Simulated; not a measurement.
Input file for the program: R-wB97X-V/def2-TZVPPD on H2O (SMILES O) with ghost functions, monomers drawn apart or pushed together. Files ending in .json are basis or fitting sets from the Basis Set Exchange.

Input:
```yaml
crystal:
  periodic: [false, false, false]
  atoms:
    - {symbol: O, position_ang: [-0.24791481, -0.32948039, 2.63614138]}
    - {symbol: H, position_ang: [-0.90274438, -1.03866914, 2.59196812]}
    - {symbol: H, position_ang: [0.54150883, -0.69208813, 3.05925860]}
basis:
  gaussian:
    orbitals: def2-TZVPPD.json
    ghost_atoms:
      - {symbol: B, position_ang: [0.21063250, 0.24930107, 0.78962312]}
      - {symbol: H, position_ang: [0.61722313, -0.76718016, 0.28698297]}
      - {symbol: H, position_ang: [-0.85291573, 0.63723910, 0.39399765]}
      - {symbol: H, position_ang: [1.03722783, 1.09088237, 1.00556400]}
hamiltonian:
  xc: {name: wB97X-V}
scf: {lower_state_search: off}
```

The head of its log:

```
WARN dft: RAYON_NUM_THREADS=1 ignored (pool sized by the plan → 1); use --threads N
Functional definition: wB97X-V
these checks for a lower state are left out or cut short: stability, starts, cluster_reference, orbital_swaps, neighbouring_geometries, increment
integrals: 0.06 GiB planned
599 factors; their error is unknown
integrals: 0.09 GiB planned
242 factors; integrals over basis functions are off by at most 2.6e-5 eV
mean field: 0.63 GiB planned
mean field evaluation 1: about -2076.8880 eV, gradient 4.4e1 eV
mean field evaluation 2: about -2076.3662 eV, gradient 4.9e1 eV
```

Problem. What total energy does the run end on?

Solution. -76.4369 hartree.
